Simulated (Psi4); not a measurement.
# BH3F− (SMILES [BH3-]F) at BLYP/def2-TZVPP

What is the energy change on altering one bond length of BH3F− at BLYP/def2-TZVPP? 

The calculation is run with Psi4 1.11.

3 further runs of the same task are left out: 3 that didn't finish.

### Step 1. The structure to begin with

The species is BH3F− (5 atoms), meant as a singlet with charge -1. SMILES: `[BH3-]F`. Geometry: relaxed at GFN2-xTB.

Bond lengths: B1–F2 1.447 Å, B1–H3 1.227 Å, B1–H4 1.228 Å, B1–H5 1.228 Å. Angles: F2–B1–H3 108.4°, F2–B1–H4 108.4°, F2–B1–H5 108.4°, H3–B1–H4 110.7°, H3–B1–H5 110.5°, H4–B1–H5 110.5°.

### Step 2. A single-point energy at BLYP/def2-TZVPP

Input file input.json:

```json
{
 "schema_name": "qcschema_input",
 "schema_version": 1,
 "molecule": {
  "schema_name": "qcschema_molecule",
  "schema_version": 2,
  "symbols": ["B", "F", "H", "H", "H"],
  "geometry": [-0.06755771, 0.05533118, -0.06404282, 1.61675519, -1.35665328, 1.56274681, -2.01698028, 0.49928454, 1.11134793, -0.5188432, -1.23075973, -1.94176918, 0.98660711, 2.03277839, -0.66828275],
  "molecular_charge": -1,
  "molecular_multiplicity": 1,
  "fix_symmetry": "c1"
 },
 "driver": "energy",
 "model": {
  "method": "blyp",
  "basis": "def2-TZVPP"
 },
 "keywords": {
  "reference": "rks",
  "puream": true,
  "e_convergence": 1e-09,
  "d_convergence": 1e-08,
  "scf_type": "pk",
  "dft_radial_points": 99,
  "dft_spherical_points": 590,
  "scf_properties": ["WIBERG_LOWDIN_INDICES", "LOWDIN_CHARGES", "MULLIKEN_CHARGES"]
 }
}
```

Command:

```
psi4 --qcschema input.json -n 1 --memory 1600MB
```

stdout:

```text
[...]
  Running in c1 symmetry.
[...]
  Nuclear repulsion =   30.284623569630071
[...]
  Multiplicity = 1
[...]
  Nalpha       = 9
  Nbeta        = 9
[...]
    Number of basis functions: 104
[...]
   @RKS iter   1:  -126.27645255306003   -2.99311e-01   6.90399e-03 ADIIS/DIIS
[...]
   @RKS iter  10:  -126.57987126176718   -3.58114e-12   2.54551e-09 DIIS
[...]
    Orbital Energies [Eh]
    ---------------------
    Doubly Occupied:
       1A    -23.981637     2A     -6.264083     3A     -0.782170
       4A     -0.212865     5A     -0.111326     6A     -0.106062
       7A     -0.105966     8A      0.003230     9A      0.003446
[...]
  @RKS Final Energy:  -126.57987126176718
   => Energetics <=
    Nuclear Repulsion Energy =             30.2846235696300710
    One-Electron Energy =                -239.2167104492078238
    Two-Electron Energy =                  98.2080376290326171
    DFT Exchange-Correlation Energy =     -15.8558220112220400
    Empirical Dispersion Energy =           0.0000000000000000
    VV10 Nonlocal Energy =                  0.0000000000000000
    Total Energy =                       -126.5798712617671811
[...]
 Multipole Moments:
 ------------------------------------------------------------------------------------
     Multipole            Electronic (a.u.)      Nuclear  (a.u.)        Total (a.u.)
 ------------------------------------------------------------------------------------
 L = 1.  Multiply by 2.5417464519 to convert [e a0] to [Debye]
 Dipole X            :          2.5680812           -1.9581879            0.6098934
 Dipole Y            :         -2.1577040            1.6446980           -0.5130060
 Dipole Z            :          2.4851463           -1.8942086            0.5909377
 Magnitude           :                                                    0.9921454
[...]
  Mulliken Charges: (a.u.)
   Center  Symbol    Alpha    Beta     Spin     Total
       1     B     2.46995  2.46995  0.00000  0.06011
       2     F     4.73059  4.73059  0.00000 -0.46117
       3     H     0.59960  0.59960  0.00000 -0.19920
       4     H     0.59984  0.59984  0.00000 -0.19969
       5     H     0.60002  0.60002  0.00000 -0.20005
   Total alpha =  9.00000, Total beta =  9.00000, Total charge = -1.00000
  Lowdin Charges: (a.u.)
   Center  Symbol    Alpha    Beta     Spin     Total
       1     B     2.92698  2.92698  0.00000 -0.85395
[...]
```

The result, in JSON:

```text
{
 "driver": "energy",
 "model": {
  "method": "blyp",
  "basis": "def2-TZVPP"
 },
 "success": true,
 "return_result": -126.57987126176718,
 "properties": {
  "calcinfo_nbasis": 104,
  "calcinfo_nmo": 104,
  "calcinfo_nalpha": 9,
  "calcinfo_nbeta": 9,
  "calcinfo_natom": 5,
  "nuclear_repulsion_energy": 30.28462356963007,
  "return_energy": -126.57987126176718,
  "scf_one_electron_energy": -239.21671044920782,
  "scf_two_electron_energy": 98.20803762903262,
  "scf_xc_energy": -15.85582201122204,
  "scf_dipole_moment": [0.6098933611408353, -0.513005990522325, 0.5909377450124214],
  "scf_total_energy": -126.57987126176718,
  "scf_iterations": 10
 }
}
```

Wall time 17 s (1 thread of Intel Xeon Platinum 8488C (Sapphire Rapids), shared host); peak memory 0.64 GiB.

### Step 3. The distorted shape: energy and gradient at BLYP/def2-TZVPP

Input file run.py:

```python
import psi4

psi4.set_memory(1600000000)
psi4.set_num_threads(1)
psi4.set_output_file('bfh3.out', False)

molecule = psi4.geometry("""
-1 1
B     -0.119424    -0.127679     0.014071
F      0.771876    -0.874869     0.874931
H     -1.151014     0.107251     0.636061
H     -0.358234    -0.808249    -0.979579
H      0.522090     1.075700    -0.353640
units angstrom
symmetry c1
no_reorient
no_com
""")

psi4.set_options({
    'basis': 'def2-TZVPP',
    'puream': True,
    'e_convergence': 1e-09,
    'd_convergence': 1e-08,
    'scf_type': 'pk',
    'dft_radial_points': 99,
    'dft_spherical_points': 590,
})

energy_value, wavefunction = psi4.gradient("blyp", return_wfn=True)
print('gradient / Eh bohr^-1')
print(energy_value.np.round(6))
print(f'energy = {wavefunction.energy():.10f} Eh')
```

Command:

```
python run.py
```

bfh3.out:

```text
[...]
  Running in c1 symmetry.
[...]
  Nuclear repulsion =   29.828743603607020
[...]
  Multiplicity = 1
[...]
  Nalpha       = 9
  Nbeta        = 9
[...]
    Number of basis functions: 104
[...]
   @RKS iter   1:  -126.28612098232185   -3.30416e-01   6.71944e-03 ADIIS/DIIS
[...]
   @RKS iter  10:  -126.57443226582008   -1.79341e-11   6.19643e-09 DIIS
[...]
    Orbital Energies [Eh]
    ---------------------
    Doubly Occupied:
       1A    -23.991046     2A     -6.286674     3A     -0.790724
       4A     -0.215249     5A     -0.117630     6A     -0.113803
       7A     -0.105754     8A     -0.004082     9A      0.004800
[...]
  @RKS Final Energy:  -126.57443226582008
   => Energetics <=
    Nuclear Repulsion Energy =             29.8287436036070197
    One-Electron Energy =                -238.1993748878578572
    Two-Electron Energy =                  97.6077156630018408
    DFT Exchange-Correlation Energy =     -15.8115166445710855
    Empirical Dispersion Energy =           0.0000000000000000
    VV10 Nonlocal Energy =                  0.0000000000000000
    Total Energy =                       -126.5744322658200787
[...]
 Multipole Moments:
 ------------------------------------------------------------------------------------
     Multipole            Electronic (a.u.)      Nuclear  (a.u.)        Total (a.u.)
 ------------------------------------------------------------------------------------
 L = 1.  Multiply by 2.5417464519 to convert [e a0] to [Debye]
 Dipole X            :        -10.3419017           10.1338567           -0.2080451
 Dipole Y            :         15.6641666          -15.3776728            0.2864938
 Dipole Z            :        -13.9600048           13.6959337           -0.2640711
 Magnitude           :                                                    0.4416956
[...]
  -Total Gradient:
     Atom            X                  Y                   Z
    ------   -----------------  -----------------  -----------------
       1       -0.015606087466    -0.024424960925     0.006407465182
       2       -0.008908248106     0.004879076894    -0.007139895806
       3        0.005413553873    -0.005465355608     0.000181944990
       4        0.001889344206    -0.001496829589     0.007164237447
       5        0.017208915670     0.026508039206    -0.006614943624
[...]
```

The script printed:

```text
gradient / Eh bohr^-1
[[-0.015606 -0.024425  0.006407]
 [-0.008908  0.004879 -0.00714 ]
 [ 0.005414 -0.005465  0.000182]
 [ 0.001889 -0.001497  0.007164]
 [ 0.017209  0.026508 -0.006615]]
energy = -126.5744322658 Eh
```

It took 21 s on 1 thread of Intel Xeon Platinum 8488C (Sapphire Rapids), shared host; peak memory 0.7 GiB.

### Step 4. What came out

At BLYP/def2-TZVPP:

| quantity | value |
| --- | --- |
| first shape: total energy | -126.57987 Eh |
| first shape: HOMO energy | 0.09 eV |
| first shape: LUMO energy | 6.42 eV |
| first shape: HOMO–LUMO gap (to an unbound level, set by the basis) | 6.32 eV |
| distorted shape: total energy | -126.57443 Eh |
| distorted shape: HOMO energy | 0.13 eV |
| distorted shape: LUMO energy | 6.32 eV |
| distorted shape: HOMO–LUMO gap (to an unbound level, set by the basis) | 6.19 eV |
| distorted shape: largest force on an atom | 1.660 eV/Å |
| energy change with the B1–H5 bond stretched from 1.228 to 1.412 Å | 0.148 eV |

In words: With the B1–H5 bond stretched from 1.228 to 1.412 Å the energy rises by 0.15 eV (14.3 kJ/mol). The first shape isn't relaxed at this level, so the change isn't measured from a minimum. The HOMO (first shape) lies at positive energy, 0.09 eV, as semi-local functionals often give for anions; only total energies tell whether the electron is bound. The HOMO (distorted shape) lies at positive energy, 0.13 eV, as semi-local functionals often give for anions; only total energies tell whether the electron is bound.
